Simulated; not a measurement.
This script for a single point in a Gaussian basis of CH₇BSi, SMILES CB[SiH3] with the Python package of the program (0.2.0) holds a mistake.

The script, `energy.py`:
```python
from pathlib import Path

import dft as az
from ase import Atoms

atoms = Atoms(['C', 'B', 'Si', 'H', 'H', 'H', 'H', 'H', 'H', 'H'], positions=[
    (-1.1216, 0.7549, -0.541),
    (0.3444, 0.3376, -0.5962),
    (0.9745, -0.7951, 0.8193),
    (-1.753, -0.059, -0.7645),
    (-1.339, 1.5748, -1.3385),
    (-1.4098, 1.229, 0.4475),
    (0.827, 0.1199, -1.6598),
    (0.4781, -2.1275, 0.6764),
    (0.6061, -0.2182, 2.1725),
    (2.4764, -0.8677, 0.7873),
])
geometry = az.Crystal.molecule_from_ase(atoms)

setup = geometry.basis(gaussian='def2-TZVPP').functional('pbe0', dispersion='d4').orbitals()
print(setup.to_yaml())
done = setup.run(runs_dir='out')
summary = done.report

print('reference energy %16.6f eV' % summary['reference_energy_ev'])
print('total energy     %16.6f eV' % summary['free_energy_ev'])
print('occupied orbitals outside the frozen core (up, down):', summary['n_occupied'], ' frozen:', summary['n_frozen'], ' virtual:', summary['n_virtual'])

field = summary['mean_field']
print('<S^2> =', round(abs(field['state']['spin_squared']), 4), ' all-electron relativity setting:', field['relativity'])
print('passes:', field['passes'])
if 'symmetry' in field:
    print('occupied orbitals by irrep:', field['symmetry']['occupied'])

lines = Path(summary['orbitals_path']).read_text().splitlines()
field_of = lambda key: [line.split('=')[1].strip() for line in lines if line.startswith(key)]
orbitals = [(27.211386 * float(e), s, float(n)) for e, s, n in zip(field_of('Ene='), field_of('Spin='), field_of('Occup='))]
homo = max(e for e, _, n in orbitals if n > 0.5)
lumo = min(e for e, _, n in orbitals if n < 0.5)
print(f'HOMO {homo:.3f} eV, LUMO {lumo:.3f} eV, gap {lumo - homo:.3f} eV')
```

`python energy.py` gives:
```text
Traceback (most recent call last):
  File "energy.py", line 20, in <module>
    setup = geometry.basis(gaussian='def2-TZVPP').functional('pbe0', dispersion='d4').orbitals()
            ^^^^^^^^^^^^^^
AttributeError: 'Crystal' object has no attribute 'basis'
```

Find the fault and give the corrected script.

The fault: settings are called on the crystal, without .calculation(). The correction:

```diff
--- before
+++ after
@@ -19,3 +19,3 @@
 
-setup = geometry.basis(gaussian='def2-TZVPP').functional('pbe0', dispersion='d4').orbitals()
+setup = geometry.calculation().basis(gaussian='def2-TZVPP').functional('pbe0', dispersion='d4').orbitals()
 print(setup.to_yaml())
```

The mended script runs so:

Running `python energy.py` prints:
```text
crystal:
  periodic: [false, false, false]
  atoms:
    - { symbol: C, position_ang: [-1.1216, 0.7549, -0.541] }
    - { symbol: B, position_ang: [0.3444, 0.3376, -0.5962] }
    - { symbol: Si, position_ang: [0.9745, -0.7951, 0.8193] }
    - { symbol: H, position_ang: [-1.753, -0.059, -0.7645] }
    - { symbol: H, position_ang: [-1.339, 1.5748, -1.3385] }
    - { symbol: H, position_ang: [-1.4098, 1.229, 0.4475] }
    - { symbol: H, position_ang: [0.827, 0.1199, -1.6598] }
    - { symbol: H, position_ang: [0.4781, -2.1275, 0.6764] }
    - { symbol: H, position_ang: [0.6061, -0.2182, 2.1725] }
    - { symbol: H, position_ang: [2.4764, -0.8677, 0.7873] }
basis:
  gaussian:
    orbitals: def2-TZVPP
hamiltonian:
  xc: pbe0
  dispersion: d4
output:
  orbitals: {}

reference energy     -9698.671760 eV
total energy         -9698.803492 eV
occupied orbitals outside the frozen core (up, down): [16, 16]  frozen: 0  virtual: [186, 186]
<S^2> = 0.0  all-electron relativity setting: none
passes: {'evaluations': 14, 'products': 12}
occupied orbitals by irrep: [{'A': 16}, {'A': 16}]
HOMO -7.746 eV, LUMO -2.203 eV, gap 5.543 eV
```

Reading the output:
- Total energies depend on the basis set; only differences at equal settings carry meaning.
- The geometry is a force-field or estimated start, not a minimum of this method, and the basis set is short of its limit.
- Total less reference energy is the dispersion correction.
- Levels such as HOMO and LUMO are orbital energies: with these approximate functionals they aren't the ionisation energy and electron affinity, and their gap isn't the fundamental gap.
- Wall time of the script: 5.4 s on 1 thread of Arm Neoverse V1, on a shared host, peak memory 0.41 GiB.
